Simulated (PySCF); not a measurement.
PySCF input (HF/def2-TZVPD):

```python
from pyscf import gto, scf, dft

mol = gto.M(
    atom='''
    N     0.00000000    0.00000000   -0.00000000
    H    -0.66921757   -0.87421575    0.00485129
    H    -0.42113606    1.01593440    0.05148382
    H     1.09035363   -0.14171865   -0.05633511
    ''',
    basis='def2-tzvpd',
    charge=0,
    spin=2,
    verbose=4,
)

mf = scf.UHF(mol).density_fit(auxbasis='def2-universal-jkfit')
mf.conv_tol = 1e-9
mf.max_cycle = 100
mf.max_memory = 1500
mf.kernel()
if not mf.converged:
    mf = mf.newton()
    mf.kernel(mf.make_rdm1())
for _ in range(2):
    mo, _, stable, _ = mf.stability(return_status=True)
    if stable:
        break
    mf.kernel(mf.make_rdm1(mo, mf.mo_occ))
mf.analyze()
```

Part of the output for this planar triplet (excited) state of NH3, from SCF convergence to partway through the spin populations:

```
Extra cycle  E= -56.0436784128909  delta_E= -7.53e-13  |g|= 2.99e-07  |ddm|= 1.06e-05
converged SCF energy = -56.0436784128909  <S^2> = 2.0084559  2S+1 = 3.005632
uhf_internal: lowest eigs of H = [0.14434597 0.14434715 0.26410493]
<class 'pyscf.df.df_jk.DFUHF'> wavefunction is stable in the internal stability analysis
**** SCF Summaries ****
Total Energy =                         -56.043678412890856
Nuclear Repulsion Energy =              10.926104607748757
One-electron Energy =                  -96.327130276524869
Two-electron Energy =                   29.357347255885259
Two-electron Coulomb Energy =           36.825083794613256
DFT Exchange-Correlation Energy =       -7.467736538727998
HOMO-LUMO gap [eV] =                     4.735232765473053
**** MO energy ****
                             alpha | beta                alpha | beta
MO #1   energy= -15.7410539385025  | -15.6941604152133  occ= 1 | 1
MO #2   energy= -1.29332462776792  | -1.13781440284436  occ= 1 | 1
MO #3   energy= -0.750400942732183 | -0.715785980474949 occ= 1 | 1
MO #4   energy= -0.750400941875915 | -0.715785979642328 occ= 1 | 1
MO #5   energy= -0.65172150427771  | 0.0120298273063497 occ= 1 | 0
MO #6   energy= -0.161986768613929 | 0.0622169389838305 occ= 1 | 0
MO #7   energy= 0.101280552429824  | 0.153956540629281  occ= 0 | 0
MO #8   energy= 0.101280553143701  | 0.153956540914728  occ= 0 | 0
MO #9   energy= 0.156939957531904  | 0.19553864362889   occ= 0 | 0
MO #10  energy= 0.172199914803254  | 0.195538643842903  occ= 0 | 0
MO #11  energy= 0.172199914894658  | 0.227967789197249  occ= 0 | 0
MO #12  energy= 0.182551471437844  | 0.24139446119303   occ= 0 | 0
MO #13  energy= 0.230274426030092  | 0.248684755726093  occ= 0 | 0
MO #14  energy= 0.230274426198598  | 0.248684755852011  occ= 0 | 0
MO #15  energy= 0.274231628607183  | 0.307573399411083  occ= 0 | 0
MO #16  energy= 0.347956463488425  | 0.361398042585913  occ= 0 | 0
MO #17  energy= 0.348904061036701  | 0.370878183118396  occ= 0 | 0
MO #18  energy= 0.348904061196735  | 0.370878183129402  occ= 0 | 0
MO #19  energy= 0.449561651644302  | 0.464784360131312  occ= 0 | 0
MO #20  energy= 0.456818480808533  | 0.464784360568958  occ= 0 | 0
MO #21  energy= 0.456818481169253  | 0.47414499048004   occ= 0 | 0
MO #22  energy= 0.496316603394018  | 0.516792901280857  occ= 0 | 0
MO #23  energy= 0.496316603569162  | 0.516792901552324  occ= 0 | 0
MO #24  energy= 0.625032640308002  | 0.655084844865435  occ= 0 | 0
MO #25  energy= 0.637841277346918  | 0.741677018402989  occ= 0 | 0
MO #26  energy= 0.74935781691783   | 0.776288738399328  occ= 0 | 0
MO #27  energy= 0.749357818489499  | 0.776288739874197  occ= 0 | 0
MO #28  energy= 0.891136336338924  | 0.921795351862194  occ= 0 | 0
MO #29  energy= 0.970327052402518  | 0.982389167974956  occ= 0 | 0
MO #30  energy= 0.970327053646809  | 0.982389169376966  occ= 0 | 0
MO #31  energy= 1.34503111479898   | 1.40107915117994   occ= 0 | 0
MO #32  energy= 1.34503111538542   | 1.4010791516116    occ= 0 | 0
MO #33  energy= 1.45060305593003   | 1.46171503062746   occ= 0 | 0
MO #34  energy= 1.45060305629165   | 1.46171503089911   occ= 0 | 0
MO #35  energy= 1.49718812557564   | 1.57733369117998   occ= 0 | 0
MO #36  energy= 1.74094863404711   | 1.74407609142951   occ= 0 | 0
MO #37  energy= 1.86412523190116   | 1.89404007973452   occ= 0 | 0
MO #38  energy= 2.12025226673468   | 2.1474002037795    occ= 0 | 0
MO #39  energy= 2.12025226716656   | 2.14740020441526   occ= 0 | 0
MO #40  energy= 2.22375359608601   | 2.23179141183219   occ= 0 | 0
MO #41  energy= 2.22375360059695   | 2.23179141637696   occ= 0 | 0
MO #42  energy= 2.38598164239761   | 2.41172026303988   occ= 0 | 0
MO #43  energy= 2.50089901076674   | 2.61256989553095   occ= 0 | 0
MO #44  energy= 2.5952862202798    | 2.61256989946258   occ= 0 | 0
MO #45  energy= 2.59528622451465   | 2.62334242357861   occ= 0 | 0
MO #46  energy= 2.81339697377793   | 2.82365957982152   occ= 0 | 0
MO #47  energy= 2.81339697506312   | 2.82365958123938   occ= 0 | 0
MO #48  energy= 2.90294608000166   | 2.93547265721787   occ= 0 | 0
MO #49  energy= 3.07338819845641   | 3.0825143851806    occ= 0 | 0
MO #50  energy= 3.52294393041949   | 3.56015045867147   occ= 0 | 0
MO #51  energy= 3.52294393383098   | 3.56015046209494   occ= 0 | 0
MO #52  energy= 4.39749106995296   | 4.44081733203375   occ= 0 | 0
MO #53  energy= 4.39749107544755   | 4.44081733751752   occ= 0 | 0
MO #54  energy= 4.42691650159054   | 4.48834512718682   occ= 0 | 0
MO #55  energy= 4.77186512251927   | 4.78107489718943   occ= 0 | 0
MO #56  energy= 4.98455446552337   | 5.07783667895722   occ= 0 | 0
MO #57  energy= 4.99051909885176   | 5.07783667908279   occ= 0 | 0
MO #58  energy= 4.99051909909471   | 5.09382065281898   occ= 0 | 0
MO #59  energy= 5.11607197336845   | 5.14187046203031   occ= 0 | 0
MO #60  energy= 5.1160719795983    | 5.1418704678966    occ= 0 | 0
MO #61  energy= 5.3179137003847    | 5.34738174852251   occ= 0 | 0
MO #62  energy= 5.3179137033945    | 5.3473817517595    occ= 0 | 0
MO #63  energy= 5.9094386335345    | 5.91927351575117   occ= 0 | 0
MO #64  energy= 33.1399460458347   | 33.1738359102833   occ= 0 | 0

To work with the spin densities directly, `use mulliken_meta_spin()` only printing them here.

 ** Mulliken spin pop alpha/beta on meta-lowdin orthogonal AOs **
 ** Mulliken Spin Density (per AO)  **
spin_pop of  0 N 1s        0.00000
spin_pop of  0 N 2s        0.21132
spin_pop of  0 N 3s        0.01808
spin_pop of  0 N 4s        0.08685
spin_pop of  0 N 5s        0.09195
spin_pop of  0 N 6s        0.02708
spin_pop of  0 N 2px       0.01858
spin_pop of  0 N 2py       0.01730
spin_pop of  0 N 2pz       0.99536
spin_pop of  0 N 3px      -0.00002
spin_pop of  0 N 3py      -0.00002
spin_pop of  0 N 3pz       0.00053
spin_pop of  0 N 4px      -0.00044
spin_pop of  0 N 4py      -0.00045
spin_pop of  0 N 4pz       0.00011
spin_pop of  0 N 3dxy     -0.00008
spin_pop of  0 N 3dyz     -0.00001
spin_pop of  0 N 3dz^2    -0.00300
spin_pop of  0 N 3dxz     -0.00002
spin_pop of  0 N 3dx2-y2   -0.00008
spin_pop of  0 N 4dxy     -0.00005
spin_pop of  0 N 4dyz      0.00000
spin_pop of  0 N 4dz^2     0.00032
spin_pop of  0 N 4dxz      0.00000
spin_pop of  0 N 4dx2-y2   -0.00005
spin_pop of  0 N 5dxy     -0.00019
spin_pop of  0 N 5dyz      0.00000
spin_pop of  0 N 5dz^2     0.00064
spin_pop of  0 N 5dxz      0.00000
spin_pop of  0 N 5dx2-y2   -0.00019
spin_pop of  0 N 4f-3      0.00029
spin_pop of  0 N 4f-2     -0.00000
spin_pop of  0 N 4f-1     -0.00020
spin_pop of  0 N 4f+0      0.00000
spin_pop of  0 N 4f+1     -0.00020
```
